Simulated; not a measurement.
Input file for the program: U-CCSD(T)/cc-pVDZ on CH4O (SMILES CO), a point of a bond scan (R = 1.421 Å).

Input:
```yaml
crystal:
  periodic: [false, false, false]
  atoms:
    - {symbol: C, position_ang: [-0.62975669, 0.15473928, 0.15036511]}
    - {symbol: O, position_ang: [0.67883928, -0.24765555, -0.22921204]}
    - {symbol: H, position_ang: [-0.79856416, 0.05001788, 1.22795987]}
    - {symbol: H, position_ang: [-1.32460837, -0.50222009, -0.37088788]}
    - {symbol: H, position_ang: [-0.84623247, 1.18809559, -0.14286853]}
    - {symbol: H, position_ang: [1.31723090, 0.31691533, 0.21730226]}
basis:
  gaussian:
    orbitals: cc-pVDZ
correlation: {method: ccsd_t, electrons: outside_noble_gas}
scf: {omitted_lower_state_checks: [cluster_reference]}
magnetization: {spin_polarized: true, initial_magnetization: 0}
```

Problem. Predict the final total energy.

Solution. -115.4201 hartree (reference determinant -115.0491, T1 diagnostic 0.008).
